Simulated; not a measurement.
Reaction: CH2BrF (bromo(fluoro)methane, SMILES BrCF) → CH2F (SMILES [CH2]F, doublet) + Br (doublet) (the Br-C bond breaks)
Each species at its own B3LYP-D3(BJ)/def2-TZVP minimum.

Property: bond dissociation energy (enthalpy at 298 K, B3LYP-D3(BJ) rigid-rotor harmonic-oscillator terms), in kcal/mol. UHF or UKS for unpaired electrons; spin-orbit terms are left out. Correlated methods leave the cores frozen (noble-gas shells, and filled d and f shells in the p block). No relativity. CBS(X,Y): correlation extrapolated as X^-3, Hartree-Fock from the larger set (Q,5: extrapolated as (X+1)exp(-9√X)). A bracket is a step between two methods taken in the basis named. Spin-orbit terms, left out, reach several kcal/mol for Br and I, and more for heavier atoms.

CCSD(T)/CBS(cc-pVQZ,cc-pV5Z) + [CCSDT(Q) - CCSD(T)]/cc-pVDZ gives 73.2 kcal/mol.

Task: What does PBE/def2-TZVPD give here, and how do the other levels compare?

Result: PBE gives 74.3 kcal/mol, 1.1 kcal/mol above it. Differences of the others: r2SCAN/def2-TZVPD -2.6; B3LYP/def2-TZVPD -5.7; PBE0/def2-TZVPD -1.9; wB97M-V/def2-TZVPD -1.4; CCSD(T)/CBS(cc-pVQZ,cc-pV5Z) -0.1 kcal/mol.
